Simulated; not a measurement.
According to the unnamed program at the PBE level (PAW), LuBrO in the tetragonal phase (P4/nmm; Lu on 2c, Br on 2c, O on 2b) relaxes to a = 3.781 Å, c = 9.487 Å. O has 4 nearest neighbours from 2.19 Å (tetrahedral). Against the elements it lies at -2.81 eV/atom, with no fitted shifts.

It is gapped at this level: 4.30 eV (direct). The valence maximum lies at Γ and the conduction minimum at Γ. The electron mass is 0.29, 0.29, 2.9 mₑ (principal values).

Measured, for comparison: V (Å³/atom) 19.73 [room temperature; 293 K; as given in COD 2214421: Acta Crystallographica Section E 63, i156 (2007)] against 22.60. The calculation is for a static lattice.

A phase with this formula and space group has been measured at room temperature (as given in COD 2214421: Acta Crystallographica Section E 63, i156 (2007)). The PBE relaxation kept the symmetry of its start; whether a distortion lowers the energy is not shown. The volume lies 15 % above the measured one (room temperature; 293 K; as given in COD 2214421: Acta Crystallographica Section E 63, i156 (2007)). A crystal of weakly bound layers computed without a dispersion correction: the cell and the soft elastic constants depend strongly on that. The references are the lowest solids computed at this level, not always the standard phases (solids in place of the gases). Scalar-relativistic: spin–orbit coupling is off unless named, which matters more the heavier the elements.

Potentials: the later of the program's two PAW sets.
